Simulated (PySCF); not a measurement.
# One elementary step

Start structure (CH₅NO₂S, singlet), relaxed at PBE0-D4/def2-TZVP:

```
10
angstrom
H -1.0399 0.4022 0.5288
O -0.1895 0.4792 1.0457
C 0.7915 0.0643 0.2658
S 2.3802 0.1504 1.0290
N 0.5977 -0.3566 -0.9188
H -1.2302 -0.1875 -1.2123
O -2.0646 0.1073 -0.7802
H 1.9391 0.6608 2.1884
H 1.4491 -0.6312 -1.3914
H -2.6444 -0.6572 -0.7531
```

The step: CH₃NOS ([NH][C]([OH])[SH]) + H₂O → CH₃NOS ([NH2][C]([O])[SH]) + H₂O; bonds formed: H1–O7, N5–H6; bonds broken: H1–O2, H6–O7. PySCF 2.14 with density fitting (its default auxiliary sets; JK sets also for MP2 and CCSD(T)); basis: def2-TZVPP and def2-QZVPP; cores frozen in the correlated methods. Extrapolation: Hartree–Fock as exp(−7.88 √X), correlation as X^−2.97. Energies below are by CCSD(T) at an estimated basis limit (MP2 extrapolated from triple and quadruple zeta, plus CCSD(T) − MP2 in triple zeta).

Task: What are the electronic barrier and the energy of the step, from the start structure to the end structure? (An estimate is asked for; the value comes from the calculation.)

Result: By the calculation: Barrier 48.1 kJ/mol; step energy -49.8 kJ/mol (downhill); reverse barrier, their difference, 97.9 kJ/mol. Barrier and step energy count from the start structure, the reverse barrier from the end structure.

The saddle point: One imaginary mode of 1450i cm⁻¹.
| pair | start (Å) | saddle (Å) | end (Å) |
| --- | --- | --- | --- |
| H1–O7 | 1.69 | 1.22 | 0.97 |
| N5–H6 | 1.86 | 1.34 | 1.02 |
| H1–O2 | 1.00 | 1.21 | 1.91 |
| H6–O7 | 0.98 | 1.16 | 1.98 |

Zero-point energy (harmonic, PBE0-D4): ZPE is 187.5 kJ/mol at the start and 173.0 kJ/mol at the saddle, so the barrier goes from 48.1 to 33.7 kJ/mol.

The T1 diagnostic stays at or below 0.015.

Labels in which every atom is bracketed show which atoms are joined, not bond orders.

For scale, one of the runs: CCSD(T)/def2-TZVPP, 236 basis functions, launched by `OMP_NUM_THREADS=4 python run.py`. Time: 20 min of wall clock on 4 CPU threads of an Arm Neoverse V2; the host was shared. Peak host memory: 5.2 GiB.
